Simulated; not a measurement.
We consider spinel ZnGa₂O₄, described by PBEsol (PAW).

Run with plane-wave cutoff 500 eV, 6×6×6 k mesh, gaussian smearing 0.02 eV, scalar-relativistic PAW data made under PBE.

Cell (relaxed at this level):

Ga2ZnO4 has the cubic space group Fd-3m, origin choice 1 (No. 227), the spinel structure, Pearson symbol cF56. Cell: a = b = c = 8.3398 Å, α = β = γ = 90.00°. Zn on 8b has 4 O at 1.969 Å (tetrahedral). Ga on 16c is surrounded by 6 O at 1.995 Å (octahedral). O on 32e is coordinated by 1 Zn at 1.969 Å and 3 Ga at 1.995 Å. (Neighbours: up to the widest gap in distance over summed covalent radii, below 1.35, at either atom; cation-cation and far metal-metal contacts left out.)
(The calculation used a cell of 14 atoms; values per cell refer to that cell.)

Q: Give the computed band gap.

A: 
band gap: 2.52 eV (on the SCF k mesh)

Spin–orbit coupling is not included.

Computing time: roughly 60 core-seconds.
